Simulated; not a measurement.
A nudged elastic band was laid between two geometries of AlClFH (4 atoms, charge 0, multiplicity 1).

These are results of an electronic-structure code, RKS PBE0-D4/6-31G*, not measurements.

```
movable images  : 7
climbing image  : yes
spring          : 5.0 eV/Å²
optimiser       : quadratic models (default)
start path      : through a guess of the saddle point
force threshold : 0.05 eV/Å
iteration limit : 60
end points      : relaxed
```

Image 0:

```xyz
4
Properties=species:S:1:pos:R:3
Al 0.354 0.000 0.337
H 0.072 0.000 1.882
Cl 2.302 0.000 -0.422
F -0.894 0.000 -0.737
```

Image 8:

```xyz
4
Properties=species:S:1:pos:R:3
Al -1.617 0.000 -0.288
H 2.210 0.000 1.981
Cl 1.663 0.000 0.818
F -0.422 0.000 -1.453
```

(1) Which bonds break or form, and what moves?

(2) Give the energies along the band, and the barrier.

(3) What is the geometry of the highest image?

The band took 39 iterations and of the order of 5 core-minutes.

## Answers

(1) Bonds broken: Al1–H2, Al1–Cl3. Bonds formed: H2–Cl3. AlClFH becomes AlF + ClH.

(2) The forces met the threshold. The highest image is number 2 of 0 to 8, 70.6 kcal/mol above the first end and 19.8 kcal/mol above the last; the last end lies 50.8 kcal/mol above the first. Neighbouring images differ by up to 2.1 eV, so the band resolves the path poorly. A vibrational analysis at the climbing image gives one clearly imaginary mode, 1065i cm⁻¹: a first-order saddle point. The orbitals stay closed-shell, which can raise the energy where a bond breaks towards radicals; this wasn't checked here.

```csv
image,path coordinate (Å),energy (kcal/mol),Al1–H2 (Å),Al1–Cl3 (Å),H2–Cl3 (Å)
0,0.00,0.0,1.57,2.09,3.21
1,0.76,23.3,1.55,2.14,2.40
2,1.53,70.6,1.72,2.53,1.65
3,1.98,58.2,2.13,2.89,1.34
4,2.43,52.8,2.65,3.37,1.29
5,2.87,51.6,3.18,3.47,1.29
6,3.32,51.1,3.72,3.46,1.28
7,3.77,51.0,4.03,3.38,1.28
8,4.22,50.8,4.45,3.46,1.29
```

(3) 
```xyz
4
Properties=species:S:1:pos:R:3
Al -0.351 0.000 0.444
H 1.043 0.000 1.446
Cl 2.168 0.000 0.232
F -1.025 0.000 -1.062
```

Time of the run: 5.4 min on 1 thread of Arm Neoverse V2, on a shared host, peak memory 0.098 GiB.
